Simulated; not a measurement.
Results of Hartree–Fock (plane waves, PAW) for antifluorite Na2Se.

Settings: plane-wave cutoff 460 eV, 6×6×6 k mesh, Fermi–Dirac smearing 0.01 eV, scalar-relativistic PAW data made under PBE.

A third-order Birch–Murnaghan fit to the energies gives V0 = 27.851 Å³/atom, B0 = 23.6 GPa, B′ = 4.3.

| V (Å³/atom) | P (GPa) |
|---|---|
| 26.009 | … |
| 26.457 | … |
| 27.153 | 0.628 |
| 27.721 | 0.108 |
| 28.545 | … |
| 29.242 | -1.039 |

Estimate the withheld pressures from this fit; the answers are the runs' own values.


- 26.009, P (GPa): 1.862
- 26.457, P (GPa): 1.347
- 28.545, P (GPa): -0.554

The formula P = (3/2) B0 (x^(7/3) − x^(5/3)) [1 + (3/4)(B′ − 4)(x^(2/3) − 1)] with x = V0/V meets the computed pressures within 0.01 GPa when these rounded values are put in.

Note: the volume lies 6 % above that of the published cell.

Computed values are for the static lattice.

The program is a first-principles code.
